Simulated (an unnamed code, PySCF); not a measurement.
Zero-point energy: B3LYP/6-311+G** against CCSD(T) for 6 period-3 main-group species (kcal/mol; each level at its own relaxed geometries; PySCF for B3LYP/6-311+G**; the unnamed code for the rest; where no basis is named, def2-TZVP; correlated levels with the program's default frozen cores; DFT functionals carry a dispersion term only where D3 is named; B3LYP without a tag has the VWN-RPA local term).

```tsv
species	quantity	B3LYP/6-311+G**	B3LYP/6-31G*	CCSD(T)	B3LYP/6-311+G** − CCSD(T)
SH4, singlet	harmonic zero-point energy	20.84	21.34	21.58	-0.74
[SH3]+, singlet	harmonic zero-point energy	16.15	16.63	16.36	-0.21
[SOF]+, singlet	harmonic zero-point energy	3.82	3.90	4.01	-0.19
SiHF, singlet	harmonic zero-point energy	5.20	5.30	5.38	-0.18
AlH3, singlet	harmonic zero-point energy	11.64	11.59	11.73	-0.09
CH4Si, singlet	harmonic zero-point energy	25.12	25.26	25.05	+0.07
```

Over these rows B3LYP/6-311+G** lies above CCSD(T) in 1 and below it in 5. Mean signed difference -0.22 kcal/mol (median -0.18), mean absolute 0.25 kcal/mol. Range: -0.74 (SH4, singlet) to +0.07 (CH4Si, singlet); the mean absolute value is 1.8 % of the mean CCSD(T) value. Mean absolute difference of the other levels: B3LYP/6-31G* 0.17. Closest to frozen-core CCSD(T)/def2-TZVP on these rows: B3LYP/6-31G* (levels within 20 % of the best count alike).

CCSD(T) is a level with limits of its own, so these are differences from it and not errors. How the rows were picked: each rests on the lowest structure that CCSD(T) found for a species, here main-group singlets alone, and only if it has the bonds drawn (isomer and cluster sets apart). CH4Si here is silene, H2C=SiH2, and [SOF]+ has sulfur as its central atom. 15 such values of this class stand on points that pass the checks (modes over 15 cm⁻¹, clear bonding, no singlet with degenerate open orbitals and, where defined, T1 under 0.022 for singlets or 0.03 for open shells and <S²> within 0.1 of the pure value); d metals and atoms beyond krypton are not taken. For 14 of them B3LYP/6-311+G** reaches like points (same bonds, angles within 12°, torsions within 30°, angle sums at three-coordinate atoms within 8°) that pass too; the other 1 are left out, so the spread may be understated. These 6, one a species, are a random draw from those not tabulated elsewhere. Differences are taken before rounding.

SiHF, singlet, CH4Si, singlet, [SOF]+, singlet: The log notes that the restricted HF determinant, a minimum among restricted ones, is lowered by spin polarisation, as is common in HF with low-lying triplets, stretched bonds or diradicals.
[SOF]+, singlet: The multiplicity was held at 1; other spin states were not compared, and one may lie lower.
